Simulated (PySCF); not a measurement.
# FCI/STO-6G run of [BPH4]− (SMILES [BH2-]P)

Aim: the vertical ionisation energy of [BPH4]− at FCI/STO-6G, from 2 runs. Input form: a Python script.

The results are computed with PySCF 2.14.0.

4 further runs of the same task are left out: 4 set aside as unsound or not needed.

## 1. The system as given

The species is [BPH4]− (6 atoms), meant as a doublet with charge -1. As SMILES, `[BH2-]P`. Geometry: relaxed at GFN2-xTB.

Bond lengths: B1–P2 1.844 Å, B1–H3 1.195 Å, B1–H4 1.190 Å, P2–H5 1.440 Å, P2–H6 1.441 Å. Angles: B1–P2–H5 104.9°, B1–P2–H6 105.2°, P2–B1–H3 122.3°, P2–B1–H4 117.6°, H5–P2–H6 84.4°, H3–B1–H4 120.1°.

## 2. The energy at FCI/STO-6G

Contents of input.py:

```python
from pyscf import gto, mcscf

mol = gto.M(
    atom='''
B      0.110228    -1.709238    -0.119846
P      1.123442     1.624012    -0.131714
H     -2.031115    -2.318014     0.259497
H      1.677170    -3.275632    -0.503234
H     -0.797446     2.935935    -1.542886
H     -0.082279     2.742937     2.038164
''',
    charge=-1,
    basis='sto-6g',
    verbose=3,
    unit='bohr',
    spin=1,
    max_memory=1860,
)

mf = mol.ROHF()
mf.conv_tol = 1e-10
mf.kernel()
if not mf.converged:
    mf = mf.newton().run(mf.mo_coeff, mf.mo_occ)

cas = mcscf.CASCI(mf, mf.mo_coeff.shape[-1] - 6, (mol.nelec[0] - 6, mol.nelec[1] - 6))  # full CI above the frozen core
cas.fix_spin_(ss=0.75)
cas.kernel()
e_tot = cas.e_tot
print('E(%s) = %.9f' % ('FCI', e_tot))
```

Command:

```console
OMP_NUM_THREADS=1 python input.py
```

What it wrote:

```text
converged SCF energy = -366.279173230196
CASCI E = -366.380156138954  E(CI) = -26.0997065657678  S^2 = 0.7500000
E(FCI) = -366.380156139
```

Wall time 8.4 s (1 thread of AMD EPYC 7R43 (Zen 3), shared host); peak memory 0.26 GiB.

## 3. Singlet neutral BPH4

Contents of run.py:

```python
from pyscf import gto, scf, mcscf
from pyscf import fci

mol = gto.M(
    atom=[
    ('B', (0.058330, -0.904490, -0.063420)),
    ('P', (0.594500, 0.859390, -0.069700)),
    ('H', (-1.074820, -1.226640, 0.137320)),
    ('H', (0.887520, -1.733390, -0.266300)),
    ('H', (-0.421990, 1.553630, -0.816460)),
    ('H', (-0.043540, 1.451500, 1.078550)),
],
    basis='sto-6g',
    verbose=4,
    spin=0,
    max_memory=1860,
)

mf = scf.RHF(mol)
mf.conv_tol = 1e-10
mf.kernel()
if not mf.converged:
    mf = mf.newton().run(mf.mo_coeff, mf.mo_occ)

cas = mcscf.CASCI(mf, mf.mo_coeff.shape[-1] - 6, (mol.nelec[0] - 6, mol.nelec[1] - 6))  # full CI above the frozen core
cas.fcisolver = fci.direct_spin0.FCI(mol)  # even spin states alone
cas.kernel()
print('<S^2> = %.4f' % cas.fcisolver.spin_square(cas.ci, cas.ncas, cas.nelecas)[0])
e_tot = cas.e_tot
print('Final energy', e_tot)
```

Command:

```console
OMP_NUM_THREADS=1 python run.py
```

What it wrote:

```text
PySCF version 2.14.0

[... 56 lines left out ...]
converged SCF energy = -366.440768850382
[... 1 line left out ...]
******** <class 'pyscf.mcscf.casci.CASCI'> ********
CAS (6e+6e, 12o), ncore = 6, nvir = 0
natorb = False
canonicalization = True
sorting_mo_energy = False
******** <class 'pyscf.fci.direct_spin0.FCISolver'> ********
max. cycles = 100
conv_tol = 1e-10
davidson only = False
linear dependence = 1e-14
level shift = 0.001
max iter space = 12
nroots = 1
pspace_size = 400
spin = None
Density matrix diagonal elements [1.98748016 1.97648713 1.97766402 1.95689005 1.96987904 1.97764327
 0.02326849 0.03554676 0.03160091 0.02333959 0.02078186 0.01941873]
CASCI converged
CASCI E = -366.544688790444  E(CI) = -26.2629754911935  S^2 = 0.0000000
<S^2> = 0.0000
Final energy -366.54468879044447
```

Wall time 6.9 s (1 thread of AMD EPYC 7R43 (Zen 3), shared host); peak memory 0.3 GiB.

## 4. Results

Level: FCI/STO-6G, 6 core orbitals frozen.

| quantity | value |
| --- | --- |
| doublet [BPH4]−: total energy | -366.38016 Eh |
| doublet [BPH4]−: correlation energy (6 core orbitals frozen) | -101.0 mEh |
| singlet neutral BPH4: total energy | -366.54469 Eh |
| singlet neutral BPH4: dipole moment (Hartree–Fock density) | 0.75 D |
| singlet neutral BPH4: HOMO energy (Hartree–Fock orbitals) | -7.01 eV |
| singlet neutral BPH4: LUMO energy (Hartree–Fock orbitals) | 5.57 eV |
| singlet neutral BPH4: HOMO–LUMO gap (Hartree–Fock orbitals) | 12.58 eV |
| singlet neutral BPH4: correlation energy (6 core orbitals frozen) | -103.9 mEh |
| vertical detachment energy (to the singlet neutral) | -4.477 eV |

In words: The species is unbound against losing an electron at this level, by 4.48 eV (−103 kcal/mol); missing correlation or diffuse functions can give that sign where the real anion is bound. Only the singlet of the ionised species was computed; a triplet could lie lower. In a minimal basis such a difference can be off by several eV, whatever the method. Mulliken charges (doublet [BPH4]−) of the mean-field density run from -0.30 on B1 to +0.18 on P2; they depend strongly on the basis. The HOMO (doublet [BPH4]−) lies at positive energy, 10.61 eV: the electron is unbound at this level or held by a compact basis; values depend on the basis. Mulliken charges (singlet neutral BPH4) of the mean-field density run from -0.11 on H5 to +0.27 on P2; they depend strongly on the basis.
